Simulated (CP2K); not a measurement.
**BH3 (borane): GFN2-xTB**

What is the energy change on altering one bond length of BH3 (borane) at GFN2-xTB? 

Program for the calculation: CP2K 2026.2.

2 further runs of the same task are left out: 2 set aside as unsound or not needed.

### 1 The structure to begin with

BH3: 4 atoms, total charge 0, spin state singlet. As SMILES, `B`. Geometry: relaxed at PBE0-D4/def2-TZVP.

Bond lengths: B1–H2 1.193 Å, B1–H3 1.193 Å, B1–H4 1.193 Å. Angles: H2–B1–H3 120.0°, H2–B1–H4 120.0°, H3–B1–H4 120.0°.

### 2 A single-point energy at GFN2-xTB

The input, molecule.xyz:

```xyz
4

B      0.013900    -0.015100    -0.005100
H      0.982200     0.381700     0.568800
H     -0.276200    -1.171800     0.043000
H     -0.664400     0.744900    -0.626900
```

The input, qs.inp:

```
&GLOBAL
  PROJECT qs
  RUN_TYPE ENERGY
  PRINT_LEVEL MEDIUM
&END
&FORCE_EVAL
  METHOD Quickstep
  &DFT
    &QS
      METHOD XTB
      EPS_DEFAULT 1.0E-10
      &XTB
        GFN_TYPE TBLITE
        &TBLITE
          METHOD GFN2
        &END
        CHECK_ATOMIC_CHARGES F
      &END
    &END
    &POISSON
      PERIODIC NONE
      POISSON_SOLVER ANALYTIC
    &END
    &SCF
      SCF_GUESS ATOMIC
      EPS_SCF 1.0E-06
      MAX_SCF 150
      ADDED_MOS 2
      &DIAGONALIZATION
        ALGORITHM STANDARD
      &END
      &MIXING
        METHOD DIRECT_P_MIXING
        ALPHA 0.4
      &END
      &SMEAR ON
        METHOD FERMI_DIRAC
        ELECTRONIC_TEMPERATURE [K] 300
      &END
    &END
    &PRINT
      &MOMENTS
        PERIODIC F
        REFERENCE COM
        MAX_MOMENT 1
      &END
      &MO ON
        ENERGIES T
        OCCUPATION_NUMBERS T
        NDIGITS 6
        &EACH
          QS_SCF 0
        &END
        ADD_LAST NUMERIC
      &END
      &HIRSHFELD OFF
      &END
    &END
  &END
  &SUBSYS
    &CELL
      ABC 13.6 13.9 13.2
      PERIODIC NONE
    &END
    &TOPOLOGY
      COORD_FILE_NAME molecule.xyz
      COORD_FILE_FORMAT XYZ
      &CENTER_COORDINATES
      &END
    &END
  &END
&END
```

On the command line:

```console
OMP_NUM_THREADS=1 cp2k.psmp -i qs.inp -o qs.out
```

The log of the run, shortened:

```text
CP2K| version string:                                       CP2K version 2026.2
[...]
 GLOBAL| Method name                                                        CP2K
[...]
 GLOBAL| Run type                                                         ENERGY
[...]
                             - Atoms:                                          4
[...]
                             - Spherical basis functions:                      7
[...]
 Number of electrons:                                                          6
[...]
  *** SCF run converged in     8 steps ***
[...]
  Fermi energy:                                                -0.31053743559669
[...]
 TB_DIPOLE| Moment [Debye]          0.00001718      -0.00004347      -0.00009249
 TB_DIPOLE| Derivative [a.u.]       0.00000000       0.00000000       0.00000000
[...]
 ENERGY| Total FORCE_EVAL ( QS ) energy [hartree]             -2.738989168109982
[...]
```

It took 0.2 s on 1 thread of Arm Neoverse V1, shared host.

### 3 The distorted shape, same level

The input, molecule.xyz:

```xyz
4

B      0.158940     0.563211    -0.029148
H      1.127240     0.960011     0.544752
H     -0.276200    -1.171800     0.043000
H     -0.519360     1.323211    -0.650948
```

The input, molecule.inp:

```
&GLOBAL
  PROJECT molecule
  RUN_TYPE ENERGY
  PRINT_LEVEL MEDIUM
&END GLOBAL

&FORCE_EVAL
  METHOD QS
  &DFT
    &QS
      METHOD XTB
      EPS_DEFAULT 1.0E-10
      &XTB
        GFN_TYPE TBLITE
        &TBLITE
          METHOD GFN2
        &END TBLITE
        CHECK_ATOMIC_CHARGES F
      &END XTB
    &END QS
    &POISSON
      PERIODIC NONE
      POISSON_SOLVER ANALYTIC
    &END POISSON
    &SCF
      SCF_GUESS ATOMIC
      EPS_SCF 1.0E-06
      MAX_SCF 150
      ADDED_MOS 2
      &DIAGONALIZATION
        ALGORITHM STANDARD
      &END DIAGONALIZATION
      &MIXING
        METHOD DIRECT_P_MIXING
        ALPHA 0.4
      &END MIXING
      &SMEAR ON
        METHOD FERMI_DIRAC
        ELECTRONIC_TEMPERATURE [K] 300
      &END SMEAR
    &END SCF
    ! extra output
    &PRINT
      &MOMENTS
        PERIODIC F
        REFERENCE COM
        MAX_MOMENT 1
      &END MOMENTS
      &MO ON
        ENERGIES T
        OCCUPATION_NUMBERS T
        NDIGITS 6
        &EACH
          QS_SCF 0
        &END EACH
        ADD_LAST NUMERIC
      &END MO
      &HIRSHFELD OFF
      &END HIRSHFELD
    &END PRINT
  &END DFT
  &SUBSYS
    ! box in angstrom
    &CELL
      ABC 13.6 14.5 13.2
      PERIODIC NONE
    &END CELL
    &TOPOLOGY
      COORD_FILE_NAME molecule.xyz
      COORD_FILE_FORMAT XYZ
      &CENTER_COORDINATES
      &END CENTER_COORDINATES
    &END TOPOLOGY
  &END SUBSYS
&END FORCE_EVAL
```

On the command line:

```console
OMP_NUM_THREADS=1 cp2k.psmp -i molecule.inp -o molecule.out
```

The log of the run, shortened:

```text
CP2K| version string:                                       CP2K version 2026.2
[...]
 GLOBAL| Method name                                                        CP2K
[...]
 GLOBAL| Run type                                                         ENERGY
[...]
                             - Atoms:                                          4
[...]
                             - Spherical basis functions:                      7
[...]
 Number of electrons:                                                          6
[...]
  *** SCF run converged in    12 steps ***
[...]
  Fermi energy:                                                -0.32587672762910
[...]
 TB_DIPOLE| Moment [Debye]          0.20147978       0.80327980      -0.03347792
 TB_DIPOLE| Derivative [a.u.]       0.00000000       0.00000000       0.00000000
[...]
 ENERGY| Total FORCE_EVAL ( QS ) energy [hartree]             -2.674017789255125
[...]
```

Wall time 0.2 s (1 thread of Arm Neoverse V1, shared host).

### 4 What came out

Level: GFN2-xTB.

| quantity | value |
| --- | --- |
| first shape: total energy | -2.73899 Eh |
| first shape: dipole moment (from atomic charges alone) | 0.00 D |
| first shape: HOMO energy | -11.96 eV |
| first shape: LUMO energy | -7.52 eV |
| first shape: HOMO–LUMO gap | 4.44 eV |
| distorted shape: total energy | -2.67402 Eh |
| distorted shape: dipole moment (from atomic charges alone) | 0.83 D |
| distorted shape: HOMO energy | -11.20 eV |
| distorted shape: LUMO energy | -7.94 eV |
| distorted shape: HOMO–LUMO gap | 3.27 eV |
| energy change with the B1–H3 bond stretched from 1.193 to 1.790 Å | 1.768 eV |

In words: One bond (distorted shape) is far stretched, which a spin-restricted single reference describes badly. With the B1–H3 bond stretched from 1.193 to 1.790 Å the energy rises by 1.77 eV (171 kJ/mol). The first shape isn't relaxed at this level, so the change isn't measured from a minimum. A restricted reference can't describe the breaking bond well at this length. The dipole (distorted shape) comes from point charges on the atoms alone, without atomic dipoles, so it is partial.
